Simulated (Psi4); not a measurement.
# HCN (hydrogen cyanide) at MP3/cc-pVTZ

What is the vertical singlet–triplet gap of HCN (hydrogen cyanide) at MP3/cc-pVTZ? 

Program for the calculation: Psi4 1.11.

2 further runs of the same task are left out: 2 set aside as unsound or not needed.

### 1 The molecule

HCN has 3 atoms, charge 0, and is taken as a singlet. SMILES: `C#N`. The coordinates come from a PBE0-D4/def2-TZVP relaxation.

Bond lengths: C1–N2 1.146 Å, C1–H3 1.069 Å. Angles: N2–C1–H3 180.0°.

### 2 A single-point energy at MP3/cc-pVTZ

input.dat reads:

```
memory 1.6 GB

molecule molecule1 {
  C     -0.005600    -0.024400    -0.005600
  N      0.252000     1.061000     0.255200
  H     -0.246400    -1.036600    -0.249500
  symmetry c1
}

set basis cc-pVTZ
set puream true
set e_convergence 1e-09
set d_convergence 1e-08
set scf_type pk
set num_frozen_docc 2
set mp_type conv

E, wfn = energy('mp3', return_wfn=True)
```

On the command line:

```console
$ psi4 input.dat output.dat -n 1
```

output.dat:

```text
[...]
  Running in c1 symmetry.
[...]
  Nuclear repulsion =   24.044168574042338
[...]
  Multiplicity = 1
[...]
  Nalpha       = 7
  Nbeta        = 7
[...]
    Number of basis functions: 74
[...]
   @RHF iter   1:   -92.85513144174382   -8.87752e-01   4.59623e-03 DIIS/ADIIS
[...]
   @RHF iter  10:   -92.90896438883537   -8.95284e-13   1.53524e-09 DIIS
[...]
    Orbital Energies [Eh]
    ---------------------
    Doubly Occupied:
       1A    -15.595243     2A    -11.288030     3A     -1.238950
       4A     -0.809514     5A     -0.580495     6A     -0.497833
       7A     -0.497833
[...]
  @RHF Final Energy:   -92.90896438883537
   => Energetics <=
    Nuclear Repulsion Energy =             24.0441685740423381
    One-Electron Energy =                -172.8904716397000811
    Two-Electron Energy =                  55.9373386768223639
    Total Energy =                        -92.9089643888353720
[...]
 Multipole Moments:
 ------------------------------------------------------------------------------------
     Multipole            Electronic (a.u.)      Nuclear  (a.u.)        Total (a.u.)
 ------------------------------------------------------------------------------------
 L = 1.  Multiply by 2.5417464519 to convert [e a0] to [Debye]
 Dipole X            :         -0.0775541            0.4862543            0.4087002
 Dipole Y            :          0.2295145           -1.4432382           -1.2137237
 Dipole Z            :         -0.0000000            0.0000000           -0.0000000
 Magnitude           :                                                    1.2806878
[...]
	SCS-MP2 Total Energy (a.u.)        :   -93.24829011245102
	SOS-MP2 Total Energy (a.u.)        :   -93.24610601602535
[...]
	SOS-PI-MP2 Total Energy (a.u.)     :   -93.27203998734765
[...]
	MP2 Total Energy (a.u.)            :   -93.25265830530242
[...]
	SCS-MP3 Total Energy (a.u.)        :   -93.24826135639259
[...]
	MP3 Total Energy (a.u.)            :   -93.25254328106868
[...]
```

It took 2.7 s on 1 thread of AMD EPYC 9R45 (Zen 5), shared host; peak memory 0.51 GiB.

### 3 The triplet, same level

input.json reads:

```json
{
  "schema_name": "qcschema_input",
  "schema_version": 1,
  "molecule": {
    "schema_name": "qcschema_molecule",
    "schema_version": 2,
    "symbols": ["C", "N", "H"],
    "geometry": [-0.01058247, -0.04610932, -0.01058247, 0.47621098, 2.00499942, 0.48225811, -0.46562852, -1.9588901, -0.47148667],
    "molecular_charge": 0,
    "molecular_multiplicity": 3,
    "fix_symmetry": "c1",
    "fix_com": true,
    "fix_orientation": true
  },
  "driver": "energy",
  "model": {
    "method": "mp3",
    "basis": "cc-pVTZ"
  },
  "keywords": {
    "reference": "uhf",
    "puream": true,
    "e_convergence": 1e-09,
    "d_convergence": 1e-08,
    "scf_type": "pk",
    "num_frozen_docc": 2,
    "maxiter": 100,
    "mp_type": "conv"
  }
}
```

On the command line:

```console
$ psi4 --qcschema input.json -n 1 --memory 1600MB
```

stdout:

```text
[...]
  Running in c1 symmetry.
[...]
  Nuclear repulsion =   24.044168538358168
[...]
  Multiplicity = 3
[...]
  Nalpha       = 8
  Nbeta        = 6
[...]
    Number of basis functions: 74
[...]
   @UHF iter   1:   -92.60424246024594   -6.36863e-01   3.49591e-03 DIIS/ADIIS
[...]
   @UHF iter  19:   -92.65189532767613   -1.80478e-12   3.28583e-09 DIIS
[...]
   @S^2 Observed:                2.079072218E+00
[...]
    Orbital Energies [Eh]
    ---------------------
    Alpha Occupied:
       1A    -15.657218     2A    -11.280169     3A     -1.306377
       4A     -0.844678     5A     -0.730452     6A     -0.637624
       7A     -0.566218     8A     -0.241992
    Alpha Virtual:
       9A      0.151414    10A      0.164696    11A      0.239446
      12A      0.431326    13A      0.440618    14A      0.466987
      15A      0.576704    16A      0.599451    17A      0.636536
      18A      0.661865    19A      0.825855    20A      0.826779
      21A      0.865015    22A      0.885476    23A      0.987446
      24A      1.114817    25A      1.359324    26A      1.359677
[...]
  @UHF Final Energy:   -92.65189532767613
   => Energetics <=
    Nuclear Repulsion Energy =             24.0441685383581678
    One-Electron Energy =                -172.4168187819128661
    Two-Electron Energy =                  55.7207549158785582
    Total Energy =                        -92.6518953276761295
  UHF NO Occupations:
  HONO-2 :    6  A 1.9684390
  HONO-1 :    7  A 1.0000000
[...]
 Multipole Moments:
 ------------------------------------------------------------------------------------
     Multipole            Electronic (a.u.)      Nuclear  (a.u.)        Total (a.u.)
 ------------------------------------------------------------------------------------
 L = 1.  Multiply by 2.5417464519 to convert [e a0] to [Debye]
 Dipole X            :         -2.8492261            2.8043535           -0.0448726
 Dipole Y            :        -11.9857412           11.7994499           -0.1862912
 Dipole Z            :         -2.8863805            2.8408253           -0.0455552
 Magnitude           :                                                    0.1969600
[...]
	SCS-MP2 Total Energy (a.u.)        :   -92.93157693595383
	SOS-MP2 Total Energy (a.u.)        :   -92.92865465436680
[...]
	SOS-PI-MP2 Total Energy (a.u.)     :   -92.94994383334300
[...]
	MP2 Total Energy (a.u.)            :   -92.93742149912789
[...]
	SCS-MP3 Total Energy (a.u.)        :   -92.93564997133983
[...]
	MP3 Total Energy (a.u.)            :   -92.95371364067189
[...]
```

The result, in JSON:

```text
{
 "driver": "energy",
 "model": {
  "method": "mp3",
  "basis": "cc-pVTZ"
 },
 "success": true,
 "return_result": -92.9537136406719,
 "properties": {
  "calcinfo_nbasis": 74,
  "calcinfo_nmo": 74,
  "calcinfo_nalpha": 8,
  "calcinfo_nbeta": 6,
  "calcinfo_natom": 3,
  "nuclear_repulsion_energy": 24.044168538358168,
  "return_energy": -92.9537136406719,
  "scf_one_electron_energy": -172.41681878191287,
  "scf_two_electron_energy": 55.72075491587856,
  "scf_dipole_moment": [-0.044872605306865765, -0.1862912326397943, -0.045555246269397554],
  "scf_total_energy": -92.65189532767613,
  "scf_iterations": 19,
  "mp2_same_spin_correlation_energy": -0.07263438168971216,
  "mp2_opposite_spin_correlation_energy": -0.2128917897620498,
  "mp2_singles_energy": 0.0,
  "mp2_doubles_energy": -0.28552617145176196,
  "mp2_correlation_energy": -0.28552617145176384,
  "mp2_total_energy": -92.9374214991279
 }
}
```

Run time: 5.4 s. Hardware: 1 thread of AMD EPYC 9R45 (Zen 5), shared host; peak memory 0.54 GiB.

### 4 Results

Level: MP3/cc-pVTZ, 2 core orbitals frozen.

| quantity | value |
| --- | --- |
| singlet: total energy | -93.25254 Eh |
| singlet: HOMO energy (Hartree–Fock orbitals) | -13.55 eV |
| singlet: LUMO energy (Hartree–Fock orbitals) | 3.86 eV |
| singlet: HOMO–LUMO gap (Hartree–Fock orbitals) | 17.41 eV |
| singlet: correlation energy (2 core orbitals frozen) | -343.6 mEh |
| triplet: total energy | -92.95371 Eh |
| triplet: HOMO energy (Hartree–Fock orbitals) (highest over α and β) | -6.58 eV |
| triplet: LUMO energy (Hartree–Fock orbitals) (lowest over α and β) | -0.58 eV |
| triplet: correlation energy (2 core orbitals frozen) | -301.8 mEh |
| triplet: ⟨S²⟩ of the reference determinant | 2.079 |
| vertical energy of the triplet above the singlet | 8.132 eV |

What this shows: At this shape the triplet lies 8.13 eV (188 kcal/mol) above the singlet.
